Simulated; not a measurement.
Species: Fe, charge 1, sextet.

Total energies in hartree. Radicals and triplets start from unrestricted determinants; spin-orbit coupling is neglected. The -DK rows use spin-free X2C, correlate 3s3p of the metal (1s2s2p frozen) and give its partners the cc-pVXZ-DK valence sets. Open-shell metal atoms are single determinants, not pure terms.

| species | HF/cc-pwCVTZ-DK | CCSD(T)/cc-pwCVTZ-DK | HF/cc-pwCVQZ-DK | CCSD(T)/cc-pwCVQZ-DK | CCSDT(Q)/cc-pwCVTZ-DK |
|---|---|---|---|---|---|
| 1: Fe+ (sextet) | -1271.11597 | -1271.69621 | -1271.11858 | -1271.73322 | -1271.69609 |
| 2: Fe++ (quintet) | -1270.55390 | -1271.10315 | -1270.55659 | -1271.13831 | -1271.10304 |

Task: Work out the second ionisation energy (Fe++ (quintet) against Fe+ (sextet)) in eV: take Hartree-Fock from cc-pwCVQZ-DK, extrapolate the CCSD(T) correlation energy as X^-3 (X = 3, 4), and add CCSDT(Q) - CCSD(T) in cc-pwCVTZ-DK. 1 hartree = 27.211 eV.

Result: 
Species 1: correlation (64·(-0.61464) - 27·(-0.58024))/37 = -0.63974; step +0.00012; E1 = -1271.11858 + (-0.63974) + (+0.00012) = -1271.75820
Species 2: correlation (64·(-0.58172) - 27·(-0.54925))/37 = -0.60541; step +0.00011; E2 = -1270.55659 + (-0.60541) + (+0.00011) = -1271.16189
-1·E1 +1·E2 = 0.59631 hartree = 16.23 eV. Measured: 16.20 eV (NIST values in pymatgen's periodic table), between the lowest fine-structure levels. The composite differs from it by +0.03 eV; spin-orbit terms and the partners' cores are not in it.
